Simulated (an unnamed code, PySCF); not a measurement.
Species: sum formula BN2H3Cl (charge 0, doublet). It need not be the lowest isomer of its formula. SMILES: [NH]B(N)Cl
Coordinates optimised at B3LYP-D3(BJ)/def2-TZVP (unnamed code):
```xyz
7

B      0.0466    -0.3602     0.3206
Cl    -0.0317     0.9826    -0.8726
N      1.3477    -0.7143     0.8095
N     -1.1355    -0.9308     0.7883
H      2.0028    -1.0704     0.1146
H     -2.0415    -0.6619     0.4460
H     -1.1416    -1.6556     1.4858
```
Charge 0, spin multiplicity 2.


Wanted: enthalpy of formation at 298 K (from the atomisation energy, B3LYP-D3(BJ)/def2-TZVP harmonic zero-point and thermal terms from the unnamed code, and the atoms' enthalpies of formation in the G2/97 table, which holds older values for B and Si; no spin-orbit terms, and no core term in the frozen-core levels), in kcal/mol. Cores are frozen in the correlated levels unless marked. Open shells are spin-unrestricted. No spin-orbit coupling. Non-relativistic. The coupled-cluster limit lacks core correlation, which all-electron functionals hold. Basis-set limits of correlation are two-point, X^-3; Hartree-Fock from the larger set. [CCSD(T)-MP2]/basis is that difference in the basis named.

| level | program | enthalpy of formation at 298 K (kcal/mol) | minus last row |
|---|---|---|---|
| HF/6-31G | unnamed code | 201.2 | 226.9 |
| HF/cc-pV(D+d)Z | unnamed code | 164.5 | 190.2 |
| SVWN5/def2-TZVPD | unnamed code | -127.0 | -101.3 |
| PBE-D3(BJ)/def2-TZVPD | unnamed code + dftd3 | -52.4 | -26.7 |
| BLYP-D4/def2-TZVPD | unnamed code + dftd4 | -38.9 | -13.2 |
| B3LYP/def2-TZVPD | unnamed code | -30.5 | -4.8 |
| TPSSh/def2-TZVPD | PySCF | -27.2 | -1.5 |
| r2SCAN0-D4/def2-TZVPD | unnamed code + dftd4 | -20.9 | 4.8 |
| HSE06-D3(BJ)/def2-TZVPD | unnamed code + dftd3 | -36.0 | -10.3 |
| B2GP-PLYP/def2-TZVPD | unnamed code | -20.6 | 5.1 |
| MP2/aug-cc-pV(D+d)Z | unnamed code | 9.3 | 35.0 |
| MP2/cc-pV(T+d)Z | unnamed code | -16.9 | 8.8 |
| RI-MP2/aug-cc-pV(Q+d)Z | unnamed code | -31.8 | -6.1 |
| RI-MP2/cc-pV(Q+d)Z | unnamed code | -29.7 | -4.0 |
| CCSD/6-31G | unnamed code | 95.2 | 120.9 |
| CCSD/6-31G* | unnamed code | 47.4 | 73.1 |
| CCSD(T)/6-31G | unnamed code | 91.3 | 117.0 |
| CCSD(T) with core electrons (1s frozen past Ne)/cc-pwCVTZ | unnamed code | -8.2 | 17.5 |
| RI-MP2/CBS(cc-pV(T+d)Z,cc-pV(Q+d)Z)+[CCSD(T)-MP2]/cc-pV(D+d)Z | unnamed code | -25.7 | 0.0 |
| RI-MP2/CBS(cc-pV(T+d)Z,cc-pV(Q+d)Z)+[CCSD(T)-MP2]/cc-pV(T+d)Z | unnamed code | -25.3 | 0.4 |
| RI-MP2/CBS(aug-cc-pV(T+d)Z,aug-cc-pV(Q+d)Z)+[CCSD(T)-MP2]/aug-cc-pV(T+d)Z | unnamed code | -25.7 | 0.0 |
